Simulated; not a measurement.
Cost and result for the atomization energy of C₂H₆O₃S, SMILES `COC(O)(O)S` (12 atoms, 11 bonds).

Cartesian coordinates in Å:
```
C -0.818 -0.123 1.464
O -0.604 -0.623 0.148
C 0.319 0.073 -0.589
O -0.083 1.372 -0.898
O 1.489 0.166 0.125
S 0.515 -0.817 -2.194
H 0.046 -0.318 2.102
H -1.687 -0.657 1.844
H -1.023 0.950 1.447
H -0.889 1.310 -1.424
H 2.107 0.698 -0.387
H 0.629 -2.032 -1.636
```

Total charge 0; spin multiplicity 1. Geometry: relaxed with PBE0-D4/def2-TZVP. It is one conformer, not always the lowest. Program: an electronic-structure code. All runs use 4 threads of an Intel Xeon on a shared host. Times are those of one run each, without the atoms' runs, and a repeat can differ threefold. Electronic energies, without spin–orbit coupling; frozen cores. CCSD(T)/CBS adds CCSD(T) − MP2 in def2-TZVPP to the MP2 limit, and its time is that of the two runs behind it. T1 = 0.012. B3LYP takes the VWN-RPA correlation (the form of Gaussian; ORCA's B3LYP/G). HSE06 is the plane-wave form, built on full-range PBE exchange.

CCSD(T)/CBS is a level of theory with its own doubt, some kJ/mol a heavy atom from the limit and from the frozen cores, so smaller differences don't rank the functionals.

| level | functions | wall time |
| --- | --- | --- |
| LDA (SPW92)/def2-TZVPP | 281 | 2 s |
| PBE-D4/def2-TZVPP (with forces) | 281 | 3.3 s |
| BLYP-D4/def2-TZVPP | 281 | 3.7 s |
| PBE0-D4/def2-TZVPP | 281 | 4.8 s |
| B2PLYP/def2-TZVPP | 281 | 8.5 s |
| CCSD(T)/def2-SVP | 118 | 9 s |
| HSE06-D4/def2-TZVPP | 281 | 9.5 s |
| B3LYP-D4/def2-TZVPP (with forces) | 281 | 10 s |
| CAM-B3LYP-D4/def2-TZVPP | 281 | 11 s |
| r2SCANh-D4/def2-TZVPP | 281 | 12 s |
| MP2/def2-QZVPP | 535 | 33 s |
| CCSD(T)/def2-TZVPP | 281 | 4 min |
| CCSD(T)/CBS(def2) | – | 4.6 min |

Problem. What atomization energy does each give, and how far from CCSD(T)/CBS? (Best estimate.)

Solution. The program gave:
| level | atomization (kcal/mol) | difference from CCSD(T)/CBS | per bond |
| --- | --- | --- | --- |
| LDA (SPW92)/def2-TZVPP | 1275.3 | 200.0 | 18.2 |
| PBE-D4/def2-TZVPP (with forces) | 1107.6 | 32.3 | 2.9 |
| BLYP-D4/def2-TZVPP | 1074.3 | -1.0 | -0.1 |
| PBE0-D4/def2-TZVPP | 1074.8 | -0.5 | 0.0 |
| B2PLYP/def2-TZVPP | 1057.5 | -17.8 | -1.6 |
| CCSD(T)/def2-SVP | 1009.6 | -65.7 | -6.0 |
| HSE06-D4/def2-TZVPP | 1075.9 | 0.6 | 0.1 |
| B3LYP-D4/def2-TZVPP (with forces) | 1068.0 | -7.3 | -0.7 |
| CAM-B3LYP-D4/def2-TZVPP | 1076.2 | 0.9 | 0.1 |
| r2SCANh-D4/def2-TZVPP | 1066.9 | -8.4 | -0.8 |
| MP2/def2-QZVPP | 1089.5 | 14.2 | 1.3 |
| CCSD(T)/def2-TZVPP | 1042.4 | -32.9 | -3.0 |
| CCSD(T)/CBS(def2) | 1075.3 | 0.0 | 0.0 |

The D4 term adds +9.6 kcal/mol with B3LYP and +5.0 kcal/mol with PBE0; it sums over pairs of atoms, weighted by their polarisabilities, and B3LYP, whose exchange is more repulsive, gets the larger term. From r2SCAN to r2SCAN0 (25 % exact exchange), in def2-TZVPP and without D4, the atomization energy moves by −27.0 kcal/mol: exact exchange takes away binding that semilocal exchange gives to molecules. Leaving LDA and LC-ωPBE aside and taking each functional with its dispersion term where it has one, the values, not all of them listed here, spread over 87.1 kcal/mol, from BHLYP-D4 to PBE-D4. LDA lies +173.7 kcal/mol from PBE without D4, its usual overbinding.
